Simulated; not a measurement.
We consider InAgO2 (R-3m, No. 166), described by r²SCAN0 (PAW).

Numerical settings: plane-wave cutoff 520 eV, 8×8×8 k mesh, Fermi–Dirac smearing 0.01 eV, no spin polarisation, scalar-relativistic PAW data made under PBE.

Cell (measured lattice):

```xyz
4
Lattice="1.6384 0.9459 6.2926 -1.6384 0.9459 6.2926 0.0000 -1.8919 6.2926" Properties=species:S:1:pos:R:3 pbc="T T T"
Ag     0.0000     0.0000     0.0000
O      0.0000     0.0000     2.0766
O      0.0000     0.0000    16.8013
In     0.0000     0.0000     9.4389
```

Task: What does this level give for the band gap and smallest direct gap on the k points sampled?

Result: 
band gap: 2.67 eV
smallest direct gap on the k points sampled: 3.62 eV

Note: cell and atoms aren't relaxed at this level (largest force component 0.14 eV/Å, pressure -1.3 GPa).

Spin–orbit coupling is not included.

Static lattice: no zero-point or thermal effects.

Computing time: very roughly 9 core-minutes.
